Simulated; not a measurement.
CS, SMILES `[C-]#[S+]` (charge 0, multiplicity 3).

Z-matrix (Å, degrees):
```
C
S 1 1.5679
```
Charge 0, spin multiplicity 3.

Frozen-core energies in cc-pVTZ from the program at a geometry from B3LYP-D3(BJ)/def2-TZVP; the HF reference has <S^2> = 2.43 and the T1 diagnostic is 0.072.

```csv
level,energy (Ha),difference from CCSDT(Q) (mHa)
HF,-435.27204,297.64
MP2,-435.50752,62.16
CCSD,-435.54924,20.43
CCSD(T),-435.56553,4.15
CCSDT,-435.56815,1.52
CCSDT(Q),-435.56968,0.00
```
